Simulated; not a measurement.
Molecule: Si$_{2}$H$_{2}$F$_{3}$ (charge 0, doublet). SMILES: F[SiH](F)[SiH]F
Geometry: optimised at B3LYP-D3(BJ)/def2-TZVP.

Wanted: enthalpy of formation at 298 K, in kcal/mol. Terms: frozen cores in correlated levels; no dispersion term unless named; non-relativistic; 6-31G* and kin with 6d, 5d where marked; UHF or UKS for open shells; no spin-orbit coupling. CBS(X,Y): correlation extrapolated as X^-3; Hartree-Fock from the larger set. First-principles rows: single points at B3LYP-D3(BJ) geometries, with unscaled harmonic terms from B3LYP/6-31G* at its own minima, enthalpies of formation by atomisation with measured atoms.

```tsv
species	coefficient	E at B3LYP/6-31G*, Eh	E at PBE0/def2-TZVPD, Eh	H(298 K) - E, kcal/mol
F[SiH][SiH](F)F	+1	-879.83285	-879.48502	21.30
F atom	-3	-99.71553	-99.67703	-
H atom	-2	-0.50027	-0.50104	-
Si atom	-2	-289.37173	-289.24952	-
```

The atoms take no thermal term, since their enthalpies of formation at 0 K are used: the result is the sum of coefficient times E, plus the molecule's thermal term, plus number times (enthalpy of formation minus H(298) - H(0)) over the atoms. Measured values of the atoms (G2/97 table in ASE), kcal/mol:

| atom | number | enthalpy of formation of the gas at 0 K | H(298) - H(0) of the element's standard state |
|---|---|---|---|
| F | 3 | 18.47 | 1.05 |
| H | 2 | 51.63 | 1.01 |
| Si | 2 | 106.60 | 0.76 |

Coupled cluster is a level with limits of its own, used here on species with T1 under 0.025 (0.045 for open shells) and stable references: CCSD(T)/CBS(cc-pV(T+d)Z,cc-pV(Q+d)Z). Value to compare with, CCSD(T)/CBS(cc-pV(T+d)Z,cc-pV(Q+d)Z): -228.9 kcal/mol. 1 Eh = 627.5095 kcal/mol.

Question: Compute it at each level from the table, and compare with CCSD(T)/CBS(cc-pV(T+d)Z,cc-pV(Q+d)Z).

Answer: 
- B3LYP/6-31G*: the sum of coefficient times E is -0.94226 Eh, or -591.28 kcal/mol; the thermal terms add 21.30; the atoms' measured terms add 365.18. Result: -204.8 kcal/mol. Its difference against CCSD(T)/CBS(cc-pV(T+d)Z,cc-pV(Q+d)Z) is 24.1 kcal/mol.
- PBE0/def2-TZVPD: the sum of coefficient times E is -0.95281 Eh, or -597.90 kcal/mol; the thermal terms add 21.30; the atoms' measured terms add 365.18. Result: -211.4 kcal/mol. Its difference against CCSD(T)/CBS(cc-pV(T+d)Z,cc-pV(Q+d)Z) is 17.5 kcal/mol.
